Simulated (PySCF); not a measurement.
Nonlinear optical response: `C(CC)CS`, C4H10S

Cartesian coordinates in Å; atom numbers follow the order of the lines, from 1:
```xyz
15

C    -1.9498    0.7265    0.8819
C    -1.0552   -0.0551   -0.0645
C     0.4164    0.0371    0.3097
C     1.3058   -0.7523   -0.6305
S     3.0633   -0.7341   -0.1933
H    -1.8605    0.3527    1.9054
H    -3.0001    0.6550    0.5915
H    -1.6790    1.7858    0.8940
H    -1.1931    0.3105   -1.0885
H    -1.3596   -1.1079   -0.0746
H     0.7292    1.0877    0.3066
H     0.5670   -0.3222    1.3328
H     1.1890   -0.4122   -1.6620
H     1.0350   -1.8117   -0.6142
H     3.2536    0.5850   -0.3564
```

Level of theory: quadratic response CAM-B3LYP/def2-TZVPD first hyperpolarisability, Taylor convention, gas phase (PySCF 2.14.0). Geometry: PBE0-D3(BJ)/def2-TZVP.

**Question.** What is the first hyperpolarisability, and how does it disperse?

**Answer.** In au, Taylor convention; the vector part is βᵢ = ⅓ Σⱼ (βᵢⱼⱼ + βⱼᵢⱼ + βⱼⱼᵢ); β∥ is 3/5 of the vector part along the dipole, the dipole points from − to +:
| process | λ (nm) | β vector norm | β∥ | β HRS | depolarisation ratio |
| --- | --- | --- | --- | --- | --- |
| static β(0;0,0) | ∞ | 187.3 | 106.2 | 72.4 | 6.56 |
| second harmonic β(−2ω;ω,ω) | 1907 | 195.7 | 110.9 | 75.8 | 6.51 |
| Pockels β(−ω;ω,0) | 1907 | 190.0 | 107.7 | – | – |
| second harmonic β(−2ω;ω,ω) | 1064 | 216.6 | 122.8 | 84.2 | 6.38 |
| Pockels β(−ω;ω,0) | 1064 | 196.3 | 111.3 | – | – |

**Question.** Which lowest excitations, dipole and polarisabilities go with it?

**Answer.** S1 5.35 eV (f = 0.005); S2 6.05 eV (f = 0.028); S3 6.74 eV (f = 0.014); dipole 1.80 D; isotropic α 73.5 au static, 73.7 au at 1907 nm, 74.1 au at 1064 nm, 74.3 au at 953.5 nm, 76.0 au at 532 nm.

Cost: the PySCF run behind this (15 atoms in its input) took 48 s of wall time on one thread of Arm Neoverse V1, with a peak memory of 1.1 GiB. The host was shared with other jobs.
